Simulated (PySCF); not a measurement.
PySCF input for AlCl₃, SMILES [Cl][Al]([Cl])[Cl], PBE/def2-TZVPD. The structure is a stationary point at PBE0-D3(BJ)/def2-SVP. The isomer is the one that the SMILES or the coordinates give; other isomers of the formula were not compared.

```python
import numpy as np
from pyscf import gto, scf, dft, lo
from pyscf.data import radii
from pyscf.prop.polarizability import rks as pol

mol = gto.M(
    atom='''
    Al    0.00000000    0.00000000    0.00000000
    Cl   -2.07797923    0.00000000    0.00000000
    Cl    1.03898961    1.79958280    0.00000000
    Cl    1.03898961   -1.79958280    0.00000000
    ''',
    basis='def2-TZVPD',
    charge=0,
    spin=0,
    symmetry=True,
    max_memory=1600,
    verbose=4,
)
mf = dft.RKS(mol, xc='pbe').density_fit(auxbasis='def2-universal-jkfit')
mf.grids.level = 3
mf.conv_tol = 1e-10
mf.max_cycle = 100
mf.kernel()
mf.analyze()

dm = mf.make_rdm1()
dma, dmb = (dm[0], dm[1]) if dm.ndim == 3 else (dm / 2, dm / 2)
S, Zs, sl = mol.intor('int1e_ovlp'), mol.atom_charges(), mol.aoslice_by_atom()[:, 2:]
def atom_sum(d, blocks=sl):
    return np.array([d[p0:p1].sum() for p0, p1 in blocks])
pop = {'Mulliken': (atom_sum(np.diag(dma @ S)), atom_sum(np.diag(dmb @ S)))}
for name, c in (('lowdin', lo.orth_ao(mol, 'lowdin', pre_orth_ao=None)), ('meta_lowdin', lo.orth_ao(mol, 'meta_lowdin'))):
    c = S @ c
    pop[name] = (atom_sum(np.diag(c.T @ dma @ c)), atom_sum(np.diag(c.T @ dmb @ c)))
orbo = mf.mo_coeff[:, mf.mo_occ > 0]
c = S @ lo.vec_lowdin(lo.iao.iao(mol, orbo), S)
ref = lo.iao.reference_mol(mol).aoslice_by_atom()[:, 2:]
pop['IAO'] = (atom_sum(np.diag(c.T @ dma @ c), ref), atom_sum(np.diag(c.T @ dmb @ c), ref))
for name, (a, b) in pop.items():
    print(name, 'charges', (Zs - a - b).round(4), 'spin', (a - b).round(4))
PS, RS = (dma + dmb) @ S, (dma - dmb) @ S
mayer = np.array([[(PS[a:b, c:d] * PS[c:d, a:b].T + RS[a:b, c:d] * RS[c:d, a:b].T).sum() for c, d in sl] for a, b in sl])
c = S @ lo.orth_ao(mol, 'lowdin', pre_orth_ao=None)
wa, wb = c.T @ dma @ c, c.T @ dmb @ c
wiberg = np.array([[2 * (wa[a:b, e:f]**2 + wb[a:b, e:f]**2).sum() for e, f in sl] for a, b in sl])
for i in range(mol.natm):
    for j in range(i):
        if max(mayer[i, j], wiberg[i, j]) > 0.1:
            print(f'bond order {mol.atom_symbol(j)}{j + 1}-{mol.atom_symbol(i)}{i + 1}: Mayer {mayer[i, j]:.3f}, Wiberg (Lowdin) {wiberg[i, j]:.3f}')
# multipoles about the centre of nuclear charge
Zn = np.array([gto.charge(mol.atom_pure_symbol(i)) for i in range(mol.natm)])
O = Zn @ mol.atom_coords() / Zn.sum()
R = mol.atom_coords() - O
with mol.with_common_orig(O):
    r, rr = mol.intor('int1e_r'), mol.intor('int1e_rr').reshape(3, 3, mol.nao, mol.nao)
dip = (Zs @ R - np.einsum('xij,ij->x', r, dma + dmb)) * 2.541746473
q2 = np.einsum('a,ax,ay->xy', Zs, R, R) - np.einsum('xyij,ij->xy', rr, dma + dmb)
quad = (1.5 * q2 - 0.5 * np.trace(q2) * np.eye(3)) * 1.3450342
print('dipole / D', dip.round(4), 'traceless quadrupole (Buckingham) / D A', quad.round(4))
# charges fitted to the electrostatic potential on shells of 1.4 to 2.0 van der Waals radii
rv = radii.VDW[Zn]
leb = dft.LebedevGrid.MakeAngularGrid(50)[:, :3]
pts = np.vstack([p for s in (1.4, 1.6, 1.8, 2.0) for i in range(mol.natm) for p in [mol.atom_coord(i) + s * rv[i] * leb]
                 for p in [p[(np.linalg.norm(p[:, None] - mol.atom_coords(), axis=2) >= s * rv - 1e-6).all(1)]]])
A = 1 / np.linalg.norm(pts[:, None] - mol.atom_coords(), axis=2)
V = A @ Zs - np.hstack([np.einsum('gij,ij->g', mol.intor('int1e_grids', grids=p), dma + dmb) for p in np.array_split(pts, 40)])
n = mol.natm
esp = np.linalg.solve(np.block([[A.T @ A, np.ones((n, 1))], [np.ones((1, n)), np.zeros((1, 1))]]), np.r_[A.T @ V, mol.charge])[:n]
print('ESP charges', esp.round(4))
p = pol.Polarizability(mf)
p.max_cycle_cphf = 60
try:
    alpha = p.polarizability()
except RuntimeError as err:
    print('polarisability failed:', err)
```

Log of the run:

```
[...]
MO #90 (A1 #37), energy= 0.571600343156966 occ= 0
MO #91 (A1 #38), energy= 0.573504195940868 occ= 0
MO #92 (B1 #25), energy= 0.57350595693788 occ= 0
MO #93 (B1 #26), energy= 0.580038278315672 occ= 0
MO #94 (B2 #19), energy= 0.588078207351568 occ= 0
MO #95 (A2 #12), energy= 0.588079010285117 occ= 0
MO #96 (A1 #39), energy= 0.599709455152588 occ= 0
MO #97 (B1 #27), energy= 0.599710353467999 occ= 0
MO #98 (A1 #40), energy= 0.704211417456608 occ= 0
MO #99 (B1 #28), energy= 0.725706186479723 occ= 0
MO #100 (A1 #41), energy= 0.725707082442933 occ= 0
MO #101 (B1 #29), energy= 0.764885719194236 occ= 0
MO #102 (A1 #42), energy= 0.764886302443713 occ= 0
MO #103 (B2 #20), energy= 0.780541640771519 occ= 0
MO #104 (A2 #13), energy= 0.780541767483184 occ= 0
MO #105 (A1 #43), energy= 0.804190663099504 occ= 0
MO #106 (A1 #44), energy= 0.897121450959453 occ= 0
MO #107 (B1 #30), energy= 0.897122955841912 occ= 0
MO #108 (B2 #21), energy= 0.908017496406492 occ= 0
MO #109 (A1 #45), energy= 0.933958584250743 occ= 0
MO #110 (B1 #31), energy= 0.933959230327943 occ= 0
MO #111 (A2 #14), energy= 0.960481223785536 occ= 0
MO #112 (B2 #22), energy= 0.960482340188122 occ= 0
MO #113 (A1 #46), energy= 1.0772633832441 occ= 0
MO #114 (A1 #47), energy= 1.08552814844437 occ= 0
MO #115 (B1 #32), energy= 1.08552815018219 occ= 0
MO #116 (A1 #48), energy= 1.18257473825218 occ= 0
MO #117 (B1 #33), energy= 1.19891185308796 occ= 0
MO #118 (B2 #23), energy= 1.78673168640184 occ= 0
MO #119 (A2 #15), energy= 1.81043155753066 occ= 0
MO #120 (B2 #24), energy= 1.84884605487962 occ= 0
MO #121 (A2 #16), energy= 1.84885443602719 occ= 0
MO #122 (A1 #49), energy= 1.85064092941212 occ= 0
MO #123 (B1 #34), energy= 1.85064150272071 occ= 0
MO #124 (A1 #50), energy= 1.86432740712437 occ= 0
MO #125 (B2 #25), energy= 1.86888833585819 occ= 0
MO #126 (B1 #35), energy= 1.87182840327724 occ= 0
MO #127 (B2 #26), energy= 1.88108781846348 occ= 0
MO #128 (A2 #17), energy= 1.88109154903066 occ= 0
MO #129 (B1 #36), energy= 1.88234880574498 occ= 0
MO #130 (A1 #51), energy= 1.88234936952512 occ= 0
MO #131 (B1 #37), energy= 1.91260212538177 occ= 0
MO #132 (A1 #52), energy= 1.91260580894015 occ= 0
MO #133 (A1 #53), energy= 1.92952901790932 occ= 0
MO #134 (A2 #18), energy= 1.9711709354076 occ= 0
MO #135 (B2 #27), energy= 1.98437937049096 occ= 0
MO #136 (A2 #19), energy= 1.98438002541217 occ= 0
MO #137 (B1 #38), energy= 1.98457374492392 occ= 0
MO #138 (A1 #54), energy= 1.98564124482231 occ= 0
MO #139 (B1 #39), energy= 1.98564149902386 occ= 0
MO #140 (B2 #28), energy= 1.98788164349512 occ= 0
MO #141 (B1 #40), energy= 2.04350168945211 occ= 0
MO #142 (A1 #55), energy= 2.04350344957481 occ= 0
MO #143 (B2 #29), energy= 2.06514481971214 occ= 0
MO #144 (A2 #20), energy= 2.06514483099347 occ= 0
MO #145 (A1 #56), energy= 2.16481118271513 occ= 0
MO #146 (B1 #41), energy= 2.16481177790208 occ= 0
MO #147 (A1 #57), energy= 2.17357438512538 occ= 0
MO #148 (B2 #30), energy= 2.2251595042906 occ= 0
MO #149 (B2 #31), energy= 2.24771760896911 occ= 0
MO #150 (A2 #21), energy= 2.24772282045016 occ= 0
MO #151 (B1 #42), energy= 2.2566609003138 occ= 0
MO #152 (A1 #58), energy= 2.31883127155186 occ= 0
MO #153 (B2 #32), energy= 2.32116657552201 occ= 0
MO #154 (A2 #22), energy= 2.34074672188521 occ= 0
MO #155 (B2 #33), energy= 2.34074836905828 occ= 0
MO #156 (B1 #43), energy= 2.34264261918014 occ= 0
MO #157 (A1 #59), energy= 2.34264796046891 occ= 0
MO #158 (B1 #44), energy= 2.36385456285503 occ= 0
MO #159 (A1 #60), energy= 2.36385644479094 occ= 0
MO #160 (B1 #45), energy= 2.42013433837371 occ= 0
MO #161 (A1 #61), energy= 2.42013436731131 occ= 0
MO #162 (A1 #62), energy= 2.59336929341264 occ= 0
MO #163 (A1 #63), energy= 2.88841805255938 occ= 0
MO #164 (B1 #46), energy= 2.88841988169495 occ= 0
MO #165 (B1 #47), energy= 2.9331659990139 occ= 0
MO #166 (A1 #64), energy= 7.77198572088643 occ= 0
MO #167 (B2 #34), energy= 9.0003380443541 occ= 0
MO #168 (A1 #65), energy= 9.33824516400421 occ= 0
MO #169 (B1 #48), energy= 9.33824848273601 occ= 0
MO #170 (B2 #35), energy= 10.5686682682192 occ= 0
MO #171 (A2 #23), energy= 10.6000462144928 occ= 0
MO #172 (B2 #36), energy= 10.6000702934697 occ= 0
MO #173 (A1 #66), energy= 10.661147842436 occ= 0
MO #174 (B1 #49), energy= 10.6611550561515 occ= 0
MO #175 (B1 #50), energy= 10.7169269338626 occ= 0
MO #176 (A1 #67), energy= 10.9023656929829 occ= 0
MO #177 (A1 #68), energy= 10.9288018327908 occ= 0
MO #178 (B1 #51), energy= 10.9288161751122 occ= 0
MO #179 (B1 #52), energy= 24.7461112596524 occ= 0
MO #180 (A1 #69), energy= 24.7461150713902 occ= 0
MO #181 (A1 #70), energy= 25.1400832011012 occ= 0
 ** Mulliken pop on meta-lowdin orthogonal AOs  **
 ** Mulliken pop  **
pop of  0 Al 1s           1.99997
pop of  0 Al 2s           1.99934
pop of  0 Al 3s           0.69395
pop of  0 Al 4s           0.01174
pop of  0 Al 5s           0.00015
pop of  0 Al 6s           0.00054
pop of  0 Al 2px          1.99974
pop of  0 Al 2py          1.99974
pop of  0 Al 2pz          1.99971
pop of  0 Al 3px          0.49963
pop of  0 Al 3py          0.49963
pop of  0 Al 3pz          0.34514
pop of  0 Al 4px          0.01254
pop of  0 Al 4py          0.01254
pop of  0 Al 4pz          0.00411
pop of  0 Al 5px          0.00092
pop of  0 Al 5py          0.00092
pop of  0 Al 5pz          0.00082
pop of  0 Al 6px          0.00056
pop of  0 Al 6py          0.00056
pop of  0 Al 6pz          0.00008
pop of  0 Al 3dxy         0.00825
pop of  0 Al 3dyz         0.00953
pop of  0 Al 3dz^2        0.00249
pop of  0 Al 3dxz         0.00953
pop of  0 Al 3dx2-y2      0.00825
pop of  0 Al 4dxy         0.00216
pop of  0 Al 4dyz         0.00015
pop of  0 Al 4dz^2        0.00026
pop of  0 Al 4dxz         0.00015
pop of  0 Al 4dx2-y2      0.00216
pop of  0 Al 5dxy         0.00337
pop of  0 Al 5dyz         0.00118
pop of  0 Al 5dz^2        0.00043
pop of  0 Al 5dxz         0.00118
pop of  0 Al 5dx2-y2      0.00337
pop of  0 Al 4f-3         0.00170
pop of  0 Al 4f-2         0.00033
pop of  0 Al 4f-1         0.00077
pop of  0 Al 4f+0         0.00161
pop of  0 Al 4f+1         0.00077
pop of  0 Al 4f+2         0.00033
pop of  0 Al 4f+3         0.00199
pop of  1 Cl 1s           1.99999
pop of  1 Cl 2s           1.99963
pop of  1 Cl 3s           1.83215
pop of  1 Cl 4s           0.00216
pop of  1 Cl 5s           0.00096
pop of  1 Cl 6s           0.00036
pop of  1 Cl 2px          1.99987
pop of  1 Cl 2py          1.99989
pop of  1 Cl 2pz          1.99989
pop of  1 Cl 3px          1.64525
pop of  1 Cl 3py          1.90744
pop of  1 Cl 3pz          1.86815
pop of  1 Cl 4px          0.00139
pop of  1 Cl 4py          0.00186
pop of  1 Cl 4pz          0.00110
pop of  1 Cl 5px          0.00066
pop of  1 Cl 5py          0.00045
pop of  1 Cl 5pz          0.00037
pop of  1 Cl 6px          0.00021
pop of  1 Cl 6py          0.00032
pop of  1 Cl 6pz          0.00036
pop of  1 Cl 7px          0.00019
pop of  1 Cl 7py          0.00007
pop of  1 Cl 7pz          0.00006
pop of  1 Cl 3dxy         0.00359
pop of  1 Cl 3dyz         0.00010
pop of  1 Cl 3dz^2        0.00239
pop of  1 Cl 3dxz         0.00419
pop of  1 Cl 3dx2-y2      0.00817
pop of  1 Cl 4dxy         0.00065
pop of  1 Cl 4dyz         0.00012
pop of  1 Cl 4dz^2        0.00030
pop of  1 Cl 4dxz         0.00056
pop of  1 Cl 4dx2-y2      0.00078
pop of  1 Cl 5dxy         0.00026
pop of  1 Cl 5dyz         0.00012
pop of  1 Cl 5dz^2        0.00019
pop of  1 Cl 5dxz         0.00004
pop of  1 Cl 5dx2-y2      0.00021
pop of  1 Cl 4f-3         0.00026
pop of  1 Cl 4f-2         0.00001
pop of  1 Cl 4f-1         0.00001
pop of  1 Cl 4f+0         0.00010
pop of  1 Cl 4f+1         0.00027
pop of  1 Cl 4f+2         0.00021
pop of  1 Cl 4f+3         0.00058
pop of  2 Cl 1s           1.99999
pop of  2 Cl 2s           1.99963
pop of  2 Cl 3s           1.83215
pop of  2 Cl 4s           0.00216
pop of  2 Cl 5s           0.00096
pop of  2 Cl 6s           0.00036
pop of  2 Cl 2px          1.99989
pop of  2 Cl 2py          1.99988
pop of  2 Cl 2pz          1.99989
pop of  2 Cl 3px          1.84189
pop of  2 Cl 3py          1.71080
pop of  2 Cl 3pz          1.86815
pop of  2 Cl 4px          0.00174
pop of  2 Cl 4py          0.00151
pop of  2 Cl 4pz          0.00110
pop of  2 Cl 5px          0.00050
pop of  2 Cl 5py          0.00061
pop of  2 Cl 5pz          0.00037
pop of  2 Cl 6px          0.00029
pop of  2 Cl 6py          0.00024
pop of  2 Cl 6pz          0.00036
pop of  2 Cl 7px          0.00010
pop of  2 Cl 7py          0.00016
pop of  2 Cl 7pz          0.00006
pop of  2 Cl 3dxy         0.00703
pop of  2 Cl 3dyz         0.00317
pop of  2 Cl 3dz^2        0.00239
pop of  2 Cl 3dxz         0.00112
pop of  2 Cl 3dx2-y2      0.00474
pop of  2 Cl 4dxy         0.00075
pop of  2 Cl 4dyz         0.00045
pop of  2 Cl 4dz^2        0.00030
pop of  2 Cl 4dxz         0.00023
pop of  2 Cl 4dx2-y2      0.00068
pop of  2 Cl 5dxy         0.00023
pop of  2 Cl 5dyz         0.00006
pop of  2 Cl 5dz^2        0.00019
pop of  2 Cl 5dxz         0.00010
pop of  2 Cl 5dx2-y2      0.00025
pop of  2 Cl 4f-3         0.00026
pop of  2 Cl 4f-2         0.00016
pop of  2 Cl 4f-1         0.00020
pop of  2 Cl 4f+0         0.00010
pop of  2 Cl 4f+1         0.00007
pop of  2 Cl 4f+2         0.00006
pop of  2 Cl 4f+3         0.00058
pop of  3 Cl 1s           1.99999
pop of  3 Cl 2s           1.99963
pop of  3 Cl 3s           1.83215
pop of  3 Cl 4s           0.00216
pop of  3 Cl 5s           0.00096
pop of  3 Cl 6s           0.00036
pop of  3 Cl 2px          1.99989
pop of  3 Cl 2py          1.99988
pop of  3 Cl 2pz          1.99989
pop of  3 Cl 3px          1.84189
pop of  3 Cl 3py          1.71080
pop of  3 Cl 3pz          1.86815
pop of  3 Cl 4px          0.00174
pop of  3 Cl 4py          0.00151
pop of  3 Cl 4pz          0.00110
pop of  3 Cl 5px          0.00050
pop of  3 Cl 5py          0.00061
pop of  3 Cl 5pz          0.00037
pop of  3 Cl 6px          0.00029
pop of  3 Cl 6py          0.00024
pop of  3 Cl 6pz          0.00036
pop of  3 Cl 7px          0.00010
pop of  3 Cl 7py          0.00016
pop of  3 Cl 7pz          0.00006
pop of  3 Cl 3dxy         0.00703
pop of  3 Cl 3dyz         0.00317
pop of  3 Cl 3dz^2        0.00239
pop of  3 Cl 3dxz         0.00112
pop of  3 Cl 3dx2-y2      0.00474
pop of  3 Cl 4dxy         0.00075
pop of  3 Cl 4dyz         0.00045
pop of  3 Cl 4dz^2        0.00030
pop of  3 Cl 4dxz         0.00023
pop of  3 Cl 4dx2-y2      0.00068
pop of  3 Cl 5dxy         0.00023
pop of  3 Cl 5dyz         0.00006
pop of  3 Cl 5dz^2        0.00019
pop of  3 Cl 5dxz         0.00010
pop of  3 Cl 5dx2-y2      0.00025
pop of  3 Cl 4f-3         0.00026
pop of  3 Cl 4f-2         0.00016
pop of  3 Cl 4f-1         0.00020
pop of  3 Cl 4f+0         0.00010
pop of  3 Cl 4f+1         0.00007
pop of  3 Cl 4f+2         0.00006
pop of  3 Cl 4f+3         0.00058
 [note: PySCF takes these on meta-Lowdin orbitals]
 ** Mulliken atomic charges  **
charge of    0Al =      0.85767
charge of    1Cl =     -0.28589
charge of    2Cl =     -0.28589
charge of    3Cl =     -0.28589
Dipole moment(X, Y, Z, Debye): -0.00002, -0.00000, -0.00000
Mulliken charges [ 0.3846 -0.1282 -0.1282 -0.1282] spin [0. 0. 0. 0.]
lowdin charges [-0.8222  0.2741  0.2741  0.2741] spin [0. 0. 0. 0.]
meta_lowdin charges [ 0.8577 -0.2859 -0.2859 -0.2859] spin [0. 0. 0. 0.]
IAO charges [ 0.9449 -0.3149 -0.315  -0.315 ] spin [0. 0. 0. 0.]
bond order Al1-Cl2: Mayer 1.262, Wiberg (Lowdin) 2.094
bond order Al1-Cl3: Mayer 1.262, Wiberg (Lowdin) 2.094
bond order Cl2-Cl3: Mayer 0.047, Wiberg (Lowdin) 0.252
bond order Al1-Cl4: Mayer 1.262, Wiberg (Lowdin) 2.094
bond order Cl2-Cl4: Mayer 0.047, Wiberg (Lowdin) 0.252
bond order Cl3-Cl4: Mayer 0.047, Wiberg (Lowdin) 0.252
dipole / D [-0. -0. -0.] traceless quadrupole (Buckingham) / D A [[-2.8622 -0.     -0.    ]
 [-0.     -2.8623 -0.    ]
 [-0.     -0.      5.7245]]
ESP charges [ 0.5793 -0.1923 -0.1935 -0.1935]
Isotropic polarizability 66.8557780189
Polarizability anisotropy 21.0522288868
```

Self-consistency was reached.
